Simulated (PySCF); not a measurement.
Geometries of 2 isomers of [C4H5O]+ (charge +1), from PBE0-D3(BJ)/def2-SVP geometry optimisation, gas phase in PySCF 2.14.0. One conformer each, no zero-point energy, no frequencies.

Question: Which isomer lies lower at this level?
A.
```xyz
10
angstrom
C      1.081    1.193   -0.750
O      0.279    0.897    0.427
C     -0.363   -0.177    0.523
C     -0.801   -1.405    0.055
C     -1.199   -0.974    1.278
H      0.834    0.499   -1.563
H      0.844    2.227   -1.024
H      2.133    1.107   -0.451
H     -0.839   -2.191   -0.702
H     -1.774   -1.165    2.187
```
B.
```xyz
10
angstrom
C     -0.975   -0.075   -1.556
C     -0.294   -0.509   -0.497
C      1.100    0.010   -0.162
C      0.959    1.020    0.843
O      0.773    1.805    1.617
H     -0.589    0.686   -2.242
H     -1.958   -0.498   -1.785
H     -0.687   -1.273    0.180
H      1.614    0.492   -1.017
H      1.782   -0.762    0.246
```

Answer: B. That is `C=CCC#[O+]`, 19.9 kcal/mol below the other.

| SMILES | atoms numbered as above | E (Eh) | relative (kcal/mol) | relative (kJ/mol) | dipole about centre of mass (D) |
| --- | --- | --- | --- | --- | --- |
| C=CCC#[O+] | [CH2:1]=[CH:2][CH2:3][C:4]#[O+:5] | -229.88612 | 0.0 | 0.0 | 1.94 |
| COc1c[cH+]1 | [CH3:1][O:2][c:3]1[cH:4][cH+:5]1 | -229.85437 | 19.9 | 83.4 | 2.53 |

As drawn, the higher has a three-membered ring, which the lower lacks.

Time and hardware: of two timed runs behind this (PBE0-D3(BJ)/def2-SVP geometry optimisation; inputs of 10 atoms), the shorter needed 24 s of wall time and the longer 28 s, on one thread of Intel Xeon Platinum 8259CL (where recorded). Some hosts were shared, so the times are rough.
